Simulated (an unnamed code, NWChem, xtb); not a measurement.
**Redistribution: C3H7F + C4H10S → C3H8S + C4H9F**

Species: C3H7F `CC(C)F`, singlet; C4H10S `CC(C)CS`, singlet; C3H8S (2-propanethiol) `CC(C)S`, singlet; C4H9F `CC(C)CF`, singlet. The partners trade F for SH; both sit on C, so the bond types are kept.

Shapes, held fixed at every level: PBE0-D4/def2-TZVP. Flexible molecules stand in one conformer, not always the lowest. Programs: unnamed code, NWChem 7.3.0, xtb 6.7.1. A level may come from different programs for different species; with the same settings they agree closely. Electronic energies: no zero-point or thermal term.

```json
{"level": "GFN0-xTB", "kind": "semi-empirical", "ΔE (kJ/mol)": "+7.2", "less CCSD(T)/CBS estimate": "-2.9"}
{"level": "PBE-D4/def2-TZVPP", "kind": "GGA", "ΔE (kJ/mol)": "+9.8", "less CCSD(T)/CBS estimate": "-0.3"}
{"level": "PBE0/def2-SVP", "kind": "global hybrid", "ΔE (kJ/mol)": "+5.9", "less CCSD(T)/CBS estimate": "-4.2"}
{"level": "PBE0-D4/def2-TZVPP", "kind": "global hybrid", "ΔE (kJ/mol)": "+10.2", "less CCSD(T)/CBS estimate": "+0.1"}
{"level": "wB97X-V/def2-TZVPP", "kind": "range-separated hybrid", "ΔE (kJ/mol)": "+10.1", "less CCSD(T)/CBS estimate": "0.0"}
{"level": "B2PLYP/def2-TZVPP", "kind": "double hybrid", "ΔE (kJ/mol)": "+9.9", "less CCSD(T)/CBS estimate": "-0.2"}
{"level": "CCSD(T)/def2-TZVPP", "kind": "coupled cluster or CI", "ΔE (kJ/mol)": "+8.8", "less CCSD(T)/CBS estimate": "-1.3"}
{"level": "CCSD(T)/CBS estimate", "kind": "coupled cluster or CI", "ΔE (kJ/mol)": "+10.1", "less CCSD(T)/CBS estimate": "0.0"}
```

The highest level, CCSD(T)/CBS estimate, gives ΔE = +10.1 kJ/mol; the levels span +5.9 to +10.2. The column of differences is taken from that level and isn't an error. No measured value is set beside it here. The CBS estimate extrapolates MP2 from def2-TZVPP and def2-QZVPP and adds CCSD(T) − MP2 in the triple-zeta set, cores frozen.

Cost: PBE0-D4/def2-TZVPP single point in the unnamed code (4 runs, 11 to 15 atoms), 1.8 to 4 s each on 2 to 4 threads; CCSD(T)/def2-TZVPP single point in the unnamed code (4 runs, 11 to 15 atoms), 59 s to 16 min each on 2 to 4 threads. Some hosts were shared, and the unnamed code was a development build.
